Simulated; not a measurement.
C2H2ClF, SMILES C=C(F)Cl, a rigid torsion scan

Computed with an electronic-structure code through its Python package.

At the Python prompt:
```pycon
>>> import dft
>>> from ase import Atoms
>>> atoms = Atoms(["C", "C", "F", "Cl", "H", "H"], positions=[
...     [-0.2681, 0.6111, 0.1341],
...     [0.307, -0.5009, -0.1091],
...     [1.6164, -0.4916, -0.2927],
...     [-0.4743, -1.9736, -0.1956],
...     [0.2509, 1.572, 0.1526],
...     [-1.3898, 0.7191, 0.2644],
... ])
>>> first = (
...     dft.Crystal.molecule_from_ase(atoms).calculation()
...     .basis(gaussian="def2-SVP")
...     .functional("r2scan")
...     .relax(force_tolerance=0.02, max_steps=80)
... )
>>> atoms.positions = first.run(threads=1, backend="cpu").report["positions_ang"]
>>> start = atoms.get_dihedral(2, 1, 0, 4)
>>> energies = {}
>>> for turn in range(0, 360, 30):
...     turned = atoms.copy()
...     turned.set_dihedral(2, 1, 0, 4, start + turn, indices=[0, 4, 5])
...     setup = (
...         dft.Crystal.molecule_from_ase(turned).calculation()
...         .basis(gaussian="def2-SVP")
...         .functional("r2scan")
...     )
...     energies[round((start + turn) % 360)] = setup.run(threads=1, backend="cpu").report["free_energy_ev"]
...
>>> floor = min(energies.values())
>>> print("dihedral F2-C1-C0-H4 (deg)   E - E(min) (eV)")
dihedral F2-C1-C0-H4 (deg)   E - E(min) (eV)
>>> for angle, e in sorted(energies.items()):
...     print(f"{angle:8d} {(e - floor):14.3f}  " + "#" * int(30 * (e - floor) / max(max(energies.values()) - floor, 1e-9)))
...
      30          0.440  ####
      60          1.689  ###############
      90          3.283  ##############################
     120          1.691  ###############
     150          0.443  ####
     180          0.003
     210          0.442  ####
     240          1.691  ###############
     270          3.283  #############################
     300          1.689  ###############
     330          0.440  ####
     360          0.000
```

The lowest point is at 360° and the highest at 90°, 3.283 eV (316.8 kJ/mol) above it, with the rest of the molecule held.

Reading the output:
- These settings explore the input space; basis and method may be short of convergence.
- The scan is rigid and the energies are electronic, in a modest basis. With rigid groups the curve can differ much from the relaxed path, the start wasn't checked as a minimum of this torsion, and equivalent turns needn't return to the same energy.
- Run time: 56 s on 1 thread of Arm Neoverse V2, on a shared host, peak memory 0.21 GiB.
